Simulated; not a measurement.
# SiNH (singlet): wave-function methods side by side at distance Si1–N2 = 1.909 Å, 6-31G

How much of the correlation energy of SiNH (singlet) does each wave-function method recover here?

Program: an electronic-structure code, Gaussian basis. Level of theory: 6-31G, core rule «outside noble gas», up to 6 orbitals frozen. These are calculated values, not measurements.

Plan: UHF; CCSD(T) on RHF; CCSD(T) on UHF; BCCD(T) on RHF; CISD; CCSDT(Q) on RHF; CCSDT(Q) on UHF; CISDTQ; CCSDTQ on RHF; CASSCF and MRCISD+Q, 2 electrons in 2 orbitals; CASSCF and NEVPT2, 2 electrons in 2 orbitals; CASSCF and MRCISD+Q, 10 electrons in 9 orbitals; CASSCF and NEVPT4(SD), 10 electrons in 9 orbitals; CASSCF and NEVPT2, 10 electrons in 9 orbitals; Full CI.

29 further runs of the same task are left out: 5 for a known fault of the program, 19 that didn't finish, 5 set aside as unsound or not needed.

### 1 The geometry

The geometry derives from a PBE0/def2-TZVP stationary point (not a proven minimum). One bond is set to the value named and the two fragments are kept rigid.

3 atoms, charge 0, spin multiplicity 1.

Atoms are counted from 1 here; the program's logs count them from 0.

Bond lengths: Si1–N2 1.909 Å, Si1–H3 1.487 Å. Angles: N2–Si1–H3 180.0°.

### 2 UHF

Contents of in.yaml:

```yaml
crystal:
  periodic: [false, false, false]
  atoms:
    - {symbol: Si, position_ang: [0.000000, 0.000000, 0.140616]}
    - {symbol: N, position_ang: [0.000000, 0.000000, -1.768384]}
    - {symbol: H, position_ang: [0.000000, 0.000000, 1.627768]}
basis:
  gaussian: {orbitals: 6-31G}
magnetization: {spin_polarized: true, initial_magnetization: 0}
hamiltonian: {xc: hf}
output: {orbitals: {seedname: orbitals}}
```

Command:

```sh
$ dft run in.yaml --threads 1 --pin off --events-out ev --progress --plain --max-ram 2393MiB
```

Further steps of the session: CCSD(T) on RHF; CCSD(T) on UHF; BCCD(T) on RHF; CISD; CCSDT(Q) on RHF; CCSDT(Q) on UHF; CISDTQ; CCSDTQ on RHF; CASSCF and MRCISD+Q, 2 electrons in 2 orbitals; CASSCF and NEVPT2, 2 electrons in 2 orbitals; CASSCF and MRCISD+Q, 10 electrons in 9 orbitals; CASSCF and NEVPT4(SD), 10 electrons in 9 orbitals; CASSCF and NEVPT2, 10 electrons in 9 orbitals; Full CI.

Q: Predict the results of all the runs planned. Wanted: FCI from the RHF energy; RMP2 from FCI; UMP2 from FCI; RCCSD from FCI; RCCSD(T) from FCI; UCCSD(T) from FCI; RCCSDT(Q) from FCI; UCCSDT(Q) from FCI; NEVPT2 pair from FCI.

As calculated:

| quantity | value |
| --- | --- |
| FCI from the RHF energy | -7.6700 eV |
| RMP2 from FCI | -2.73 kcal/mol |
| UMP2 from FCI | +52.69 kcal/mol |
| RCCSD from FCI | +14.79 kcal/mol |
| RCCSD(T) from FCI | +1.50 kcal/mol |
| UCCSD(T) from FCI | +7.76 kcal/mol |
| RCCSDT(Q) from FCI | -0.81 kcal/mol |
| UCCSDT(Q) from FCI | +2.40 kcal/mol |
| NEVPT2 pair from FCI | +28.69 kcal/mol |
| MRCISD+Q pair from FCI | +5.82 kcal/mol |
| NEVPT2 valence from FCI | +9.01 kcal/mol |
| levels within 1 kcal/mol (43 meV) | RCCSDT(Q), RCCSDTQ, MRCISD+Q valence |
| T1 diagnostic | 0.065 |
| effectively unpaired electrons | 0.74 |

What this shows: RCCSD(T) misses by +1.50 kcal/mol, 0.8 % of the correlation energy. CCSD(T) misses by +1.50 kcal/mol on the restricted determinant and by +7.76 kcal/mol on the unrestricted one; the two need not hold the same state or core. RMP2, RCCSDT(Q) fall below full CI, which methods that aren't variational can do. The occupations show some static correlation. Of the multireference levels listed MRCISD+Q valence comes nearest in total energy (+0.59 kcal/mol), which doesn't show that its space is the better one. These misses are within one basis, not against nature.

Run times: 15 timed runs behind this (inputs of 3 atoms) needed 0.54 s to 2.3 min of wall time each (median 2.6 s), on one thread of Arm Neoverse V1. For example: BCCD(T)/6-31G, 1.1 s; CCSD(T)/6-31G (2 runs), 1.1 to 2.6 s each; CCSDT(Q)/6-31G (2 runs), 1.8 to 6.5 s each; CCSDTQ/6-31G, 12 s. This isn't a like-for-like benchmark. The hosts were shared, and the program was a development build.
